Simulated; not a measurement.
One start relaxed at several levels (unnamed code in cc-pVDZ; correlated levels with the program's default frozen cores; HF unrestricted, PBE0 unrestricted, MP2 restricted, CCSD(T) restricted, FCI restricted): [CH3]+, multiplicity 1.

```xyz
4

C      0.0026    -0.0141    -0.0109
H      1.1075    -0.2005     0.0217
H     -0.7361    -0.8201     0.0201
H     -0.3741     1.0347    -0.0310
```
Charge +1, spin multiplicity 1.

FCI started from a stationary point reached with frozen-core CCSD(T)/cc-pVDZ. Bonds are judged by distance (1.2 times the sum of covalent radii, 1.32 for bridging hydrogen, 1.5 where pieces are held stiffly; atoms across a flat four-ring of two O, N, S or halogen bridges, and doubly bridged s-block atoms, are not joined).

```tsv
level	first stationary point	lowering from it (kcal/mol)	final structure	point group	C–H bonds (Å)	lowest mode (cm⁻¹)	rough cost (core-s, shared machine)
HF	minimum	0.0	same bonds, trigonal planar	D3h	1.089	1494	3
PBE0	minimum	0.0	same bonds, trigonal planar	D3h	1.103	1377	6
MP2	minimum	0.0	same bonds, trigonal planar	D3h	1.101	1436	6
CCSD(T)	minimum	0.0	same bonds, trigonal planar	D3h	1.105	1417	10
FCI	minimum	0.0	same bonds, trigonal planar	D3h	1.105	1416	1000 (from a pre-relaxed start)
```

No other multiplicity that converged ends lower.
HF, PBE0: At the end point <S²> = 0.00.
FCI: Full CI is exact only within this basis and frozen core, and gives the lowest state of the symmetry of its starting determinant.
